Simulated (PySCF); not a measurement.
Proton affinity of pyrrolidine, site by site

Molecule: `C1CCNC1` (C4H9N). Coordinates in Å; atoms count from 1 in this order:
```
C    -0.2172   -1.1507    0.1406
C     1.1158   -0.3727    0.0893
C     0.6801    1.1078    0.0174
N    -0.6800    1.1256   -0.4959
C    -1.2941   -0.0445    0.1095
H    -0.3170   -1.8121   -0.7342
H    -0.3035   -1.7895    1.0325
H     1.6966   -0.6504   -0.8040
H     1.7585   -0.5729    0.9598
H     0.6757    1.5460    1.0310
H     1.3434    1.7339   -0.5974
H    -0.6538    0.9992   -1.5070
H    -2.2097   -0.3342   -0.4270
H    -1.5951    0.2136    1.1403
```

Level of theory: ωB97X-D3(BJ)/def2-TZVP single points in PySCF, grid level 2; every species was optimised with PBE0-D3(BJ)/def2-SVP. Zero-point and thermal terms (298.15 K, 1 bar) come from unscaled PBE0-D3(BJ)/def2-SVP harmonic frequencies, with soft modes damped to free rotors in the entropy.

```jsonl
{"site": "N4 (amine nitrogen)", "product": "C1CC[NH2+]C1", "PA / kcal/mol": "229.3", "GB / kcal/mol": "221.7"}
```

PA is −ΔH and GB is −ΔG of B + H⁺ → BH⁺ in the gas phase. Sites whose products fell apart, merged with another or lost in a GFN2-xTB screen aren't listed.

Measured values (NIST Chemistry WebBook, evaluated or the median of agreeing entries): proton affinity (−ΔH) 948 kJ/mol (computed 959, difference 11); gas-phase basicity (−ΔG) 915 kJ/mol (computed 927, difference 12).

Run with `OMP_NUM_THREADS=1 python redox_run.py task.json out` on 1 thread of Arm Neoverse N1, a shared host. Structures, frequencies and single points: 15 min of wall time.
